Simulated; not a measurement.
# C4H8 (1-butene): CCSD/6-31G(d) (sfX2C, density fitting with def2-universal-jkfit, aug-cc-pVTZ-rifit for correlation, Cartesian functions)

Aim: the vertical singlet–triplet gap of C4H8 (1-butene) at CCSD/6-31G* (sfX2C, density fitting with def2-universal-jkfit, aug-cc-pVTZ-rifit for correlation, Cartesian functions), from 2 runs. 

The results are computed with an electronic-structure code.

## Step 1: The molecule

The species is C4H8 (12 atoms), typed as a singlet with charge 0. SMILES: `C=CCC`. The shape is that of a PBE0-D4/def2-TZVP optimisation.

Bond lengths: C1–C2 1.325 Å, C2–C3 1.492 Å, C3–C4 1.525 Å, C1–H5 1.086 Å, C1–H6 1.084 Å, C2–H7 1.090 Å, C3–H8 1.094 Å, C3–H9 1.097 Å, C4–H10 1.093 Å, C4–H11 1.092 Å, C4–H12 1.092 Å. Some angles: C1–C2–C3 125.3°, C2–C3–C4 112.5°, C1–C2–H7 118.9°, C3–C2–H7 115.8°, C2–C1–H5 121.3°, C2–C1–H6 121.7°, C2–C3–H8 109.5°, C2–C3–H9 109.0°, C4–C3–H8 110.2°, C4–C3–H9 108.9°.

## Step 2: Energy and gradient at CCSD/6-31G(d) (sfX2C, density fitting with def2-universal-jkfit, aug-cc-pVTZ-rifit for correlation, Cartesian functions)

job.yaml

```yaml
crystal:
  periodic: [false, false, false]
  atoms:
    - {symbol: C, position_ang: [-0.102800, 1.905000, 0.560800]}
    - {symbol: C, position_ang: [0.327700, 0.889700, -0.174300]}
    - {symbol: C, position_ang: [-0.446000, -0.352500, -0.465500]}
    - {symbol: C, position_ang: [0.258200, -1.608200, 0.036200]}
    - {symbol: H, position_ang: [-1.092900, 1.899200, 1.007100]}
    - {symbol: H, position_ang: [0.512900, 2.778300, 0.742300]}
    - {symbol: H, position_ang: [1.330000, 0.935100, -0.599700]}
    - {symbol: H, position_ang: [-1.442300, -0.274800, -0.019600]}
    - {symbol: H, position_ang: [-0.593000, -0.436900, -1.549400]}
    - {symbol: H, position_ang: [1.253200, -1.704600, -0.406500]}
    - {symbol: H, position_ang: [0.380200, -1.579000, 1.121300]}
    - {symbol: H, position_ang: [-0.308300, -2.506700, -0.218800]}
basis:
  gaussian:
    orbitals: "6-31G*"
    fitting: {mean_field: def2-universal-jkfit, correlation: aug-cc-pVTZ-rifit.json}
hamiltonian:
  pseudopotentials: {relativity: scalar}
correlation:
  method: ccsd
  electrons: all
output: {forces: true, orbitals: {seedname: orbitals}}
```

Launch:

```sh
$ dft run job.yaml --threads 1 --pin off --max-ram 2610MiB --events-out events.jsonl --progress --plain --runs-dir runs
```

Log (excerpt; [...] marks lines left out):

```text
Warning: RAYON_NUM_THREADS=1 ignored (pool sized by the plan → 1); use --threads N
Functional definition: HF
  name "HF"
[...]
444 factors; integrals over basis functions are off by at most 5.4e-2 eV
792 factors; integrals over basis functions are off by at most 2.0e-2 eV
[...]
mean field -4249.37890932 eV, -156.1617945850 hartree, gradient 2.2e-6 eV, S^2 0.000000; 0 other end points of the search recorded, 0 dependent functions left out
reference -4249.37890932 eV, -156.1617945850 hartree; 16, 16 occupied and 60, 60 virtual orbitals, 792 factors
second order -14.54286573 eV of doubles, -0.00000000 eV of singles
cycle   1  -15.33850531 eV  change   -8.0e-1 eV  update   8.5e-2
[...]
cycle   9  -15.88858491 eV  change    4.2e-6 eV  update   6.0e-6
[...]
Total energy: -4265.26749423 eV, -156.7456893108 hartree
Relativity: scalar
Atom 0 at    -0.102800     1.905000     0.560800 Å, force    -0.211864     0.392031     0.303942 eV/Å
Atom 1 at     0.327700     0.889700    -0.174300 Å, force     0.367671    -0.236880    -0.260880 eV/Å
Atom 2 at    -0.446000    -0.352500    -0.465500 Å, force    -0.120923    -0.115244    -0.134634 eV/Å
Atom 3 at     0.258200    -1.608200     0.036200 Å, force     0.034847    -0.076403     0.045727 eV/Å
Atom 4 at    -1.092900     1.899200     1.007100 Å, force    -0.095380     0.049045     0.069486 eV/Å
Atom 5 at     0.512900     2.778300     0.742300 Å, force     0.037316     0.124121     0.047031 eV/Å
Atom 6 at     1.330000     0.935100    -0.599700 Å, force     0.112524    -0.007543    -0.059620 eV/Å
Atom 7 at    -1.442300    -0.274800    -0.019600 Å, force    -0.130779    -0.004804     0.058611 eV/Å
Atom 8 at    -0.593000    -0.436900    -1.549400 Å, force    -0.045315    -0.015253    -0.116373 eV/Å
Atom 9 at     1.253200    -1.704600    -0.406500 Å, force     0.119610    -0.003057    -0.064856 eV/Å
Atom 10 at     0.380200    -1.579000     1.121300 Å, force     0.007939     0.011891     0.138873 eV/Å
Atom 11 at    -0.308300    -2.506700    -0.218800 Å, force    -0.075647    -0.117904    -0.027308 eV/Å
Dipole moment:     0.000686    -0.049820    -0.023132 e Å
```

Run time: 14 s. Hardware: 1 thread of Arm Neoverse V1, shared host; peak memory 0.39 GiB.

## Step 3: The triplet at the same level

Changes to job.yaml since step 2:

```diff
@@ -19,2 +19,5 @@
     fitting: {mean_field: def2-universal-jkfit, correlation: aug-cc-pVTZ-rifit.json}
+magnetization:
+  spin_polarized: true
+  initial_magnetization: 2
 hamiltonian:
```

Launch:

```sh
$ dft run job.yaml --threads 1 --pin off --max-ram 2610MiB --events-out events.jsonl --progress --plain --runs-dir runs
```

Log (excerpt; [...] marks lines left out):

```text
Warning: RAYON_NUM_THREADS=1 ignored (pool sized by the plan → 1); use --threads N
[... 2 set-up lines as earlier in the session ...]
[...]
444 factors; integrals over basis functions are off by at most 5.4e-2 eV
792 factors; integrals over basis functions are off by at most 2.0e-2 eV
[...]
mean field -4245.83979223 eV, -156.0317344309 hartree, gradient 1.1e-6 eV, S^2 2.021306; 0 other end points of the search recorded, 0 dependent functions left out
reference -4245.83979223 eV, -156.0317344309 hartree; 17, 15 occupied and 59, 61 virtual orbitals, 792 factors
second order -13.30763293 eV of doubles, -0.00000000 eV of singles
cycle   1  -14.34321334 eV  change    -1.0e0 eV  update   7.8e-2
[...]
cycle  13  -14.85291209 eV  change    5.9e-7 eV  update   2.3e-6
[...]
Total energy: -4260.69270432 eV, -156.5775688825 hartree
Relativity: scalar
[...]
Atom 2 at    -0.446000    -0.352500    -0.465500 Å, force     0.140161     0.443590     0.048620 eV/Å
Atom 3 at     0.258200    -1.608200     0.036200 Å, force     0.050728    -0.251932     0.062995 eV/Å
Atom 4 at    -1.092900     1.899200     1.007100 Å, force     0.001219     0.147848     0.084997 eV/Å
Atom 5 at     0.512900     2.778300     0.742300 Å, force    -0.092655     0.106579     0.098477 eV/Å
Atom 6 at     1.330000     0.935100    -0.599700 Å, force     0.016713    -0.110270    -0.059566 eV/Å
Atom 7 at    -1.442300    -0.274800    -0.019600 Å, force    -0.166740    -0.044448     0.056409 eV/Å
Atom 8 at    -0.593000    -0.436900    -1.549400 Å, force    -0.126082    -0.137947    -0.231982 eV/Å
Atom 9 at     1.253200    -1.704600    -0.406500 Å, force     0.093796     0.026900    -0.064930 eV/Å
Atom 10 at     0.380200    -1.579000     1.121300 Å, force     0.009094     0.007000     0.131915 eV/Å
Atom 11 at    -0.308300    -2.506700    -0.218800 Å, force    -0.095832    -0.165353    -0.036051 eV/Å
Dipole moment:    -0.000343    -0.022363    -0.013235 e Å
```

Wall time 71 s (1 thread of Arm Neoverse V1, shared host); peak memory 0.8 GiB.

## Step 4: Results

Level: CCSD/6-31G* (sfX2C, density fitting with def2-universal-jkfit, aug-cc-pVTZ-rifit for correlation, Cartesian functions).

| quantity | value |
| --- | --- |
| singlet: total energy | -156.74569 Eh |
| singlet: dipole moment (correlated density) | 0.26 D |
| singlet: HOMO energy (Hartree–Fock orbitals) | -9.65 eV |
| singlet: LUMO energy (Hartree–Fock orbitals) | 5.07 eV |
| singlet: HOMO–LUMO gap (Hartree–Fock orbitals) | 14.73 eV |
| singlet: correlation energy | -583.9 mEh |
| singlet: T1 diagnostic | 0.008 |
| singlet: largest force on an atom | 0.539 eV/Å |
| triplet: total energy | -156.57757 Eh |
| triplet: dipole moment (correlated density) | 0.12 D |
| triplet: HOMO energy (Hartree–Fock orbitals) (highest over α and β) | -6.04 eV |
| triplet: LUMO energy (Hartree–Fock orbitals) (lowest over α and β) | 1.84 eV |
| triplet: correlation energy | -545.8 mEh |
| triplet: ⟨S²⟩ | 2.021 |
| triplet: T1 diagnostic | 0.009 |
| triplet: largest force on an atom | 11.040 eV/Å |
| vertical energy of the triplet above the singlet | 4.575 eV |

In words: At this shape the triplet lies 4.57 eV (105 kcal/mol) above the singlet. The largest force (singlet) is 0.54 eV/Å: the shape isn't a stationary point for this species at this level.
